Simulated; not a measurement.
Input file:

```yaml
crystal:
  periodic: [false, false, false]
  atoms:
    - {symbol: P, position_ang: [0.000000, 0.000000, 0.000000]}
    - {symbol: As, position_ang: [0.000000, 0.000000, 3.133000]}
basis:
  gaussian: {orbitals: def2-mTZVP}
magnetization: {spin_polarized: false}
correlation: {method: ccsd_t, electrons: outside_noble_gas}
```

```sh
$ dft run in.yaml --threads 1 --pin off --events-out ev --progress --plain --max-ram 2393MiB
```

(1) Roughly how long does this take on 1 thread of AMD EPYC 7B13, shared host, and how much host memory?

```
546 factors; integrals over basis functions are off by at most 2.6e-4 eV
mean field evaluation 1: about -70058.3410 eV, gradient 2.0e1 eV
mean field evaluation 2: about -70058.3416 eV, gradient 2.0e1 eV
mean field evaluation 4: about -70059.9090 eV, gradient 2.3e0 eV
mean field evaluation 8: about -70059.9364 eV, gradient 1.8e-1 eV
mean field evaluation 16: about -70061.7171 eV, gradient 3.2e-2 eV
mean field evaluation 32: about -70059.9315 eV, gradient 2.0e-2 eV
mean field evaluation 64: about -70061.7177 eV, gradient 6.9e-2 eV
mean field evaluation 96: about -70061.6448 eV, gradient 1.1e0 eV
mean field evaluation 128: about -70058.1351 eV, gradient 3.6e-1 eV
mean field evaluation 160: about -70061.2972 eV, gradient 2.1e-1 eV
...
mean field -70061.71668652 eV, -2574.7205986924 hartree, gradient 7.6e-6 eV, S^2 0.000000; 13 other end points of the search recorded, 0 dependent functions left out; unrestricted orbitals would lower it
...
determinant -70061.71668652 eV, -2574.7205986924 hartree, with singles and doubles -70067.71293409 eV, -2574.9409567262 hartree
determinant -70061.29764557 eV, -2574.7051992215 hartree, with singles and doubles -70067.24468626 eV, -2574.9237489357 hartree
determinant -70059.93148972 eV, -2574.6549939201 hartree, with singles and doubles -70068.97313066 eV, -2574.9872680958 hartree
determinant -70059.01878503 eV, -2574.6214526413 hartree, with singles and doubles -70065.81481052 eV, -2574.8712019717 hartree
determinant -70061.71668652 eV, -2574.7205986924 hartree, with singles and doubles -70067.69425473 eV, -2574.9402702725 hartree
determinant -70061.29764557 eV, -2574.7051992215 hartree, with singles and doubles -70067.21672256 eV, -2574.9227212887 hartree
determinant -70059.93148972 eV, -2574.6549939201 hartree, with singles and doubles -70068.89069433 eV, -2574.9842386166 hartree
unrestricted determinant -70066.71102831 eV, -2574.9041373680 hartree, S^2 2.7555
19 core orbitals not correlated: weight in the atoms' cores, before any rotation towards them, 1.000 or more for the frozen orbitals, at most 0.000 for the correlated occupied ones
reference -70059.93148972 eV, -2574.6549939201 hartree; 5, 5 occupied and 34, 34 virtual orbitals, 546 factors
second order -11.80772114 eV of doubles, -0.00000000 eV of singles
...
cycle  11  -9.67834997 eV  change    6.6e-3 eV  update   9.6e-4
cycle  12  -9.68160512 eV  change   -3.3e-3 eV  update   5.1e-4
cycle  13  -9.68302787 eV  change   -1.4e-3 eV  update   1.8e-4
cycle  14  -9.68284504 eV  change    1.8e-4 eV  update   1.2e-4
cycle  15  -9.68296689 eV  change   -1.2e-4 eV  update   5.8e-5
cycle  16  -9.68302801 eV  change   -6.1e-5 eV  update   1.7e-5
cycle  17  -9.68300052 eV  change    2.7e-5 eV  update   6.9e-6
cycle  18  -9.68298751 eV  change    1.3e-5 eV  update   2.9e-6
cycle  19  -9.68299051 eV  change   -3.0e-6 eV  update   1.3e-6
cycle  20  -9.68299106 eV  change   -5.5e-7 eV  update   6.7e-7
perturbative correction -1.73997512 eV, -0.0639429062 hartree
WARN: the results are in doubt because among natural orbitals the method converges to other amplitudes
Total energy: -70071.35445590 eV, -2575.0747801845 hartree
In doubt: among natural orbitals the method converges to other amplitudes
```

The T1 diagnostic is 0.040.

Answers

(1) 10 s wall and 0.14 GiB.
